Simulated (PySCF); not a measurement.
Acid–base and redox partners of C=CC#N. Isolated molecules, 0 K electronic values unless said otherwise. One relaxed conformer stands for each flexible species; it need not be the lowest. Strings in code marks are SMILES.

Calculation: PySCF with r2SCAN-D4/def2-TZVP. Excitations are Tamm–Dancoff values on a coarser integration grid. The basis has no diffuse functions, so Rydberg states are missing or too high.

```tsv
species	brightest of the four lowest singlets (TDA) (eV)	S1 oscillator strength
neutral parent (`C=CC#N`)	6.60	?
proton added at C1 (`N#C[CH+]C` (not the most basic site))	5.83	0.000
proton added at N4 (`C=CC#[NH+]`)	6.86	0.000
H atom removed from C1 (`C(#N)/C=[C]/[H]`)	–	–
H atom removed from C2 (`C=[C]C#N`)	–	–
```

Task: Complete the blanks.

Result: 
- neutral parent (`C=CC#N`), S1 oscillator strength: 0.000
